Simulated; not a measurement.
Consider the substitution at a C–C bond: `N#CC=O` + NH₃ → `N#CN` + `C=O`.

Calculated with an electronic-structure code (gas phase, PBE0-D4/def2-TZVP geometries, no zero-point term in ΔE). CCSD(T)/CBS adds triple-zeta CCSD(T) − MP2 to the extrapolated MP2 energy (def2 sets, frozen cores). This one scheme is used for every species. DFT in def2-TZVPP. B3LYP here is the variant with VWN-RPA as its local correlation; programs differ in this. Each species was taken in one conformer, which may not be the lowest.

`N#CC=O`:

Cartesian coordinates in Å:
```
N -0.179 0.815 1.837
C -0.096 0.337 0.794
C 0.055 -0.240 -0.545
O -0.678 -1.086 -0.964
H 0.898 0.175 -1.122
```

NH₃:

```xyz
4

N    -0.064   -0.196    0.192
H    -0.115   -0.563   -0.750
H    -0.694    0.595    0.238
H     0.874    0.163    0.321
```

`N#CN`:

Cartesian coordinates in Å:
```
N -0.427 -0.720 1.710
C -0.223 -0.267 0.669
N -0.044 0.274 -0.539
H 0.542 1.094 -0.560
H 0.152 -0.382 -1.279
```

`C=O`:

Cartesian coordinates in Å:
```
C -0.003 0.002 -0.003
O 0.775 -0.364 0.827
H -0.628 0.907 0.134
H -0.144 -0.544 -0.958
```

```tsv
level	ΔE (kJ/mol)
PBE-D4	15.4
BLYP	17.5
B3LYP	13.6
SCS-MP2/def2-QZVPP	25.8
```

(1) What does CCSD(T)/CBS give? (An estimate is asked.)

Largest T1 diagnostic among the species: 0.016.

Results:

(1) The calculation gave: +24.2 kJ/mol. The listed levels differ from it by -8.8, -6.7, -10.6, 1.6 kJ/mol.

From r2SCAN to r2SCAN0 (25 % exact exchange), in def2-TZVPP and without D4, ΔE moves by −4.7 kJ/mol. Leaving LDA and LC-ωPBE aside and taking each functional with its dispersion term where it has one, the values, not all of them listed here, spread over 9.7 kJ/mol, from BHLYP-D4 to B97M-V. LDA lies −7.5 kJ/mol from PBE without D4. At CCSD(T), def2-SVP lies −9.4 kJ/mol from the extrapolated value and def2-TZVPP −0.8 kJ/mol.

CCSD(T)/CBS has its own doubt, a few kJ/mol and more with outer-core shells, so smaller differences from it don't rank the levels.

Wall times of runs on species here (4 to 5 atoms): CCSD(T)/def2-SVP single point (4 runs), 0.3 to 0.85 s each on 2 to 4 threads; PBE-D4/def2-TZVPP single point (4 runs), 0.4 to 1.1 s each on 2 to 4 threads; LC-wPBE/def2-TZVPP single point (3 runs), 0.75 to 1 s each on 2 to 4 threads; CCSD(T)/def2-TZVPP single point (4 runs), 1 to 12 s each on 2 to 4 threads; MP2/def2-QZVPP single point, 6 s on 2 threads; CCSD(T)/def2-QZVPP single point (3 runs), 7 to 25 s each on 2 to 4 threads. They ran on various AMD EPYC and Arm Neoverse processors (where recorded). Some hosts were shared with other jobs. The program was a development build.
